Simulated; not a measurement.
**One shape, several levels: triplet C6H12**

We compute a comparison of 6 runs (UHF/3-21G, UB3LYP/6-31G*, UBLYP/6-31G*, UPBE0/6-31G*, USVWN5/6-31G*, UMP2/6-31G*) of triplet C6H12. 

The results are computed with an electronic-structure code.

30 further runs of the same task are left out: 30 set aside as unsound or not needed. Runs told in other sessions of the task aren't counted.

## (1) The structure to begin with

C6H12: 18 atoms, total charge 0, spin state triplet. As SMILES of the parent species, `CCC=C(C)C`. The shape is that of a PBE0-D4/def2-TZVP optimisation. This is one conformer, not always the lowest. That shape belongs to the parent species and isn't relaxed for this state.

Some bond lengths: C1–C2 1.525 Å, C2–C3 1.493 Å, C3–C4 1.334 Å, C4–C5 1.498 Å, C4–C6 1.496 Å, C1–H7 1.093 Å, C1–H8 1.093 Å, C1–H9 1.093 Å, C2–H10 1.092 Å, C2–H11 1.097 Å, C3–H12 1.090 Å, C5–H13 1.096 Å, C5–H14 1.091 Å, C5–H15 1.096 Å, C6–H16 1.095 Å, C6–H17 1.095 Å. Some angles: C1–C2–C3 112.2°, C2–C3–C4 128.5°, C3–C4–C5 120.8°, C3–C4–C6 124.8°, C5–C4–C6 114.4°, C1–C2–H10 109.6°, C1–C2–H11 108.8°, C3–C2–H10 111.1°, C3–C2–H11 108.9°, C2–C1–H7 111.0°.

## (2) The energy at UHF/3-21G (run 1)

File job.yaml:

```yaml
crystal:
  periodic: [false, false, false]
  atoms:
    - symbol: C
      position_ang: [-2.230750, -1.211070, -0.510360]
    - symbol: C
      position_ang: [-0.864800, -1.348630, 0.154700]
    - symbol: C
      position_ang: [-0.334910, -0.036660, 0.630310]
    - symbol: C
      position_ang: [0.760260, 0.610360, 0.229960]
    - symbol: C
      position_ang: [1.125490, 1.937900, 0.818880]
    - symbol: C
      position_ang: [1.715500, 0.110790, -0.807700]
    - symbol: H
      position_ang: [-2.951700, -0.745670, 0.167130]
    - symbol: H
      position_ang: [-2.629270, -2.185060, -0.804680]
    - symbol: H
      position_ang: [-2.166670, -0.584650, -1.403210]
    - symbol: H
      position_ang: [-0.167480, -1.828180, -0.535470]
    - symbol: H
      position_ang: [-0.956770, -2.025990, 1.012780]
    - symbol: H
      position_ang: [-0.945600, 0.450220, 1.390780]
    - symbol: H
      position_ang: [2.114190, 1.898920, 1.289650]
    - symbol: H
      position_ang: [0.402210, 2.260280, 1.569290]
    - symbol: H
      position_ang: [1.181860, 2.708720, 0.042260]
    - symbol: H
      position_ang: [2.717360, -0.008110, -0.380790]
    - symbol: H
      position_ang: [1.810730, 0.839260, -1.620120]
    - symbol: H
      position_ang: [1.420330, -0.842400, -1.243430]
basis:
  gaussian:
    orbitals: 3-21G.json
accuracy: high
magnetization:
  spin_polarized: true
  initial_magnetization: 2
output:
  orbitals: {seedname: orbitals}
hamiltonian:
  xc: hf
```

The basis set 3-21G is read from a file made from the Basis Set Exchange's data (not shown).

Started as:

```console
dft run job.yaml --threads 1 --pin off --max-ram 3480MiB --events-out events.jsonl --progress --plain --runs-dir runs
```

The log of the run:

```text
Warning: RAYON_NUM_THREADS=1 ignored (pool sized by the plan → 1); use --threads N
Functional definition: HF
  name "HF"
  exchange = exact_x
  correlation = 0
1976 factors; integrals over basis functions are off by at most 9.0e-9 eV
mean field evaluation 1: about -6329.4497 eV, gradient 2.1e1 eV
mean field evaluation 2: about -6330.1071 eV, gradient 2.1e1 eV
mean field evaluation 4: about -6333.3721 eV, gradient 2.6e0 eV
mean field evaluation 8: about -6333.4622 eV, gradient 1.3e-1 eV
mean field evaluation 16: about -6333.4625 eV, gradient 1.9e-7 eV
mean field -6333.46251212 eV, -232.7504543454 hartree, gradient 1.6e-8 eV, S^2 2.024383; 0 other end points of the search recorded, 0 dependent functions left out
reference -6333.46251212 eV, -232.7504543454 hartree; 25, 23 occupied and 53, 55 virtual orbitals, 1976 factors
Total energy: -6333.46251212 eV, -232.7504543454 hartree
```

It took 2.8 s on 1 thread of Arm Neoverse V1, shared host; peak memory 0.28 GiB.

## (3) The energy at UB3LYP/6-31G(d) (spherical functions) (run 2)

File run.yaml:

```yaml
crystal:
  periodic: [false, false, false]
  atoms:
    - {symbol: C, position_ang: [-2.230750, -1.211070, -0.510360]}
    - {symbol: C, position_ang: [-0.864800, -1.348630, 0.154700]}
    - {symbol: C, position_ang: [-0.334910, -0.036660, 0.630310]}
    - {symbol: C, position_ang: [0.760260, 0.610360, 0.229960]}
    - {symbol: C, position_ang: [1.125490, 1.937900, 0.818880]}
    - {symbol: C, position_ang: [1.715500, 0.110790, -0.807700]}
    - {symbol: H, position_ang: [-2.951700, -0.745670, 0.167130]}
    - {symbol: H, position_ang: [-2.629270, -2.185060, -0.804680]}
    - {symbol: H, position_ang: [-2.166670, -0.584650, -1.403210]}
    - {symbol: H, position_ang: [-0.167480, -1.828180, -0.535470]}
    - {symbol: H, position_ang: [-0.956770, -2.025990, 1.012780]}
    - {symbol: H, position_ang: [-0.945600, 0.450220, 1.390780]}
    - {symbol: H, position_ang: [2.114190, 1.898920, 1.289650]}
    - {symbol: H, position_ang: [0.402210, 2.260280, 1.569290]}
    - {symbol: H, position_ang: [1.181860, 2.708720, 0.042260]}
    - {symbol: H, position_ang: [2.717360, -0.008110, -0.380790]}
    - {symbol: H, position_ang: [1.810730, 0.839260, -1.620120]}
    - {symbol: H, position_ang: [1.420330, -0.842400, -1.243430]}
basis:
  gaussian: {orbitals: 6-31G_st_-spherical.json}
hamiltonian: {xc: {name: B3LYP}}
magnetization: {spin_polarized: true, initial_magnetization: 2}
accuracy: high
output: {orbitals: {seedname: orbitals}}
```

The basis set 6-31G* is read from a file made from the Basis Set Exchange's data (not shown).

Started as:

```console
dft run run.yaml --threads 1 --pin off --max-ram 3480MiB --events-out events.jsonl --progress --plain --runs-dir runs
```

The log of the run:

```text
Warning: RAYON_NUM_THREADS=1 ignored (pool sized by the plan → 1); use --threads N
Functional definition: B3LYP
  name "B3LYP"
  parameter a0 = 0.2
  parameter ax = 0.72
  parameter ac = 0.81
  exchange = (1 - a0 - ax)*slater_x + ax*b88_x + a0*exact_x
  correlation = (1 - ac)*vwn_rpa_c + ac*lyp_c
2815 factors; integrals over basis functions are off by at most 7.2e-9 eV
mean field evaluation 1: about -6402.6131 eV, gradient 4.5e1 eV
mean field evaluation 2: about -6399.4274 eV, gradient 5.1e1 eV
mean field evaluation 4: about -6413.0473 eV, gradient 1.9e0 eV
mean field evaluation 8: about -6413.4314 eV, gradient 1.7e-1 eV
mean field evaluation 16: about -6413.4316 eV, gradient 2.3e-4 eV
mean field -6413.43157509 eV, -235.6892632044 hartree, gradient 4.4e-8 eV, S^2 2.006822; 0 other end points of the search recorded, 0 dependent functions left out
reference -6413.43161949 eV, -235.6892648361 hartree; 25, 23 occupied and 83, 85 virtual orbitals, 2815 factors
Total energy: -6413.43161949 eV, -235.6892648361 hartree
```

Run time: 27 s. Hardware: 1 thread of Arm Neoverse V1, shared host; peak memory 0.65 GiB.

Runs 3 to 5 aren't shown in full; the table further down has their settings and results.

## (4) A single-point energy at UMP2/6-31G(d) (spherical functions) (run 6)

File job.yaml:

```yaml
crystal:
  periodic: [false, false, false]
  atoms:
    - {symbol: C, position_ang: [-2.230750, -1.211070, -0.510360]}
    - {symbol: C, position_ang: [-0.864800, -1.348630, 0.154700]}
    - {symbol: C, position_ang: [-0.334910, -0.036660, 0.630310]}
    - {symbol: C, position_ang: [0.760260, 0.610360, 0.229960]}
    - {symbol: C, position_ang: [1.125490, 1.937900, 0.818880]}
    - {symbol: C, position_ang: [1.715500, 0.110790, -0.807700]}
    - {symbol: H, position_ang: [-2.951700, -0.745670, 0.167130]}
    - {symbol: H, position_ang: [-2.629270, -2.185060, -0.804680]}
    - {symbol: H, position_ang: [-2.166670, -0.584650, -1.403210]}
    - {symbol: H, position_ang: [-0.167480, -1.828180, -0.535470]}
    - {symbol: H, position_ang: [-0.956770, -2.025990, 1.012780]}
    - {symbol: H, position_ang: [-0.945600, 0.450220, 1.390780]}
    - {symbol: H, position_ang: [2.114190, 1.898920, 1.289650]}
    - {symbol: H, position_ang: [0.402210, 2.260280, 1.569290]}
    - {symbol: H, position_ang: [1.181860, 2.708720, 0.042260]}
    - {symbol: H, position_ang: [2.717360, -0.008110, -0.380790]}
    - {symbol: H, position_ang: [1.810730, 0.839260, -1.620120]}
    - {symbol: H, position_ang: [1.420330, -0.842400, -1.243430]}
basis:
  gaussian:
    orbitals: 6-31G_st_-spherical.json
accuracy: high
correlation:
  method: mp2
  frozen_orbitals: {C: 1, H: 0}
magnetization:
  spin_polarized: true
  initial_magnetization: 2
```

The basis set 6-31G* is read from a file made from the Basis Set Exchange's data (not shown).

Started as:

```console
dft run job.yaml --threads 1 --pin off --max-ram 3480MiB --events-out events.jsonl --progress --plain --runs-dir runs
```

The log of the run:

```text
Warning: RAYON_NUM_THREADS=1 ignored (pool sized by the plan → 1); use --threads N
[... 4 set-up lines as earlier in the session ...]
2815 factors; integrals over basis functions are off by at most 7.2e-9 eV
mean field evaluation 1: about -6364.4241 eV, gradient 2.4e1 eV
mean field evaluation 2: about -6364.4238 eV, gradient 2.4e1 eV
mean field evaluation 4: about -6368.6313 eV, gradient 3.2e0 eV
mean field evaluation 8: about -6368.7525 eV, gradient 3.1e-4 eV
mean field -6368.75204402 eV, -234.0473207224 hartree, gradient 3.2e-8 eV, S^2 2.023804; 0 other end points of the search recorded, 0 dependent functions left out
6 core orbitals not correlated: weight in the atoms' cores, before any rotation towards them, 1.000 or more for the frozen orbitals, at most 0.000 for the correlated occupied ones
reference -6368.75204402 eV, -234.0473207224 hartree; 19, 17 occupied and 83, 85 virtual orbitals, 2815 factors
second order -19.83512705 eV of doubles, -0.00000000 eV of singles
Total energy: -6388.58717107 eV, -234.7762481969 hartree
```

Wall time 9.9 s (1 thread of Arm Neoverse V1, shared host); peak memory 0.49 GiB.

## (5) Overview of the runs

```csv
run,level,frozen core orbitals,energy (Eh),HOMO energy (eV),⟨S²⟩,wall time
1,UHF/3-21G,–,-232.750454,-5.41,2.024,2.8 s
2,UB3LYP/6-31G* (spherical functions),–,-235.689265,-1.80,2.007,27 s
3,UBLYP/6-31G* (spherical functions),–,-235.522159,-0.63,2.005,22 s
4,UPBE0/6-31G* (spherical functions),–,-235.393007,-2.13,2.008,30 s
5,USVWN5/6-31G* (spherical functions),–,-233.413023,-0.73,2.004,12 s
6,UMP2/6-31G* (spherical functions),6,-234.776248,–,2.024,9.9 s
```

## (6) What came out

| quantity | value |
| --- | --- |
| run 6: total energy | -234.77625 Eh |
| run 6: correlation energy (6 core orbitals frozen) | -728.9 mEh |
| run 6: ⟨S²⟩ of the reference determinant | 2.024 |

**Reading.** Totals of different functionals can't be ranked against each other. All runs together took 1.7 min, the longest 30 s.
